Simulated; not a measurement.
The input, for the program:

```yaml
crystal:
  periodic: [false, false, false]
  atoms:
    - {symbol: Ta, position_ang: [0.000000, 0.000000, 1.650800]}
    - {symbol: C, position_ang: [0.000000, 0.000000, -1.448100]}
    - {symbol: O, position_ang: [0.000000, 0.000000, -0.202700]}
basis:
  gaussian: {orbitals: def2-SVP}
total_charge: 1
magnetization: {spin_polarized: true, initial_magnetization: 6}
hamiltonian: {xc: {name: PBE}}
correlation: {method: rpa, electrons: outside_noble_gas}
```

```sh
$ dft run in.yaml --threads 1 --pin off --events-out ev --progress --plain --max-ram 4096MiB --backend cpu
```

The program prints:

```
591 factors; integrals over basis functions are off by at most 1.1e-3 eV
mean field evaluation 1: about -4591.2924 eV, gradient 6.8e1 eV
mean field evaluation 2: about -4591.2749 eV, gradient 6.8e1 eV
mean field evaluation 4: about -4605.9109 eV, gradient 4.5e1 eV
mean field evaluation 8: about -4614.5031 eV, gradient 6.3e-1 eV
mean field evaluation 16: about -4614.4965 eV, gradient 4.6e-4 eV
mean field evaluation 32: about -4610.1761 eV, gradient 2.9e-6 eV
mean field evaluation 64: about -4610.5133 eV, gradient 2.7e0 eV
mean field evaluation 96: about -4610.8712 eV, gradient 5.1e0 eV
mean field -4614.49650229 eV, -169.5796186412 hartree, gradient 2.5e-6 eV, S^2 12.022244; 8 other end points of the search recorded, 0 dependent functions left out
6 core orbitals not correlated: weight in the atoms' cores, before any rotation towards them, 0.985 or more for the frozen orbitals, at most 0.009 for the correlated occupied ones
reference -4585.80247786 eV, -168.5251326929 hartree; 10, 4 occupied and 44, 50 virtual orbitals, 591 factors
Total energy: -4599.96728546 eV, -169.0456797707 hartree
```

Ran on 1 thread of AMD EPYC 7R13, shared host: 9.5 s wall, 0.19 GiB peak host memory.
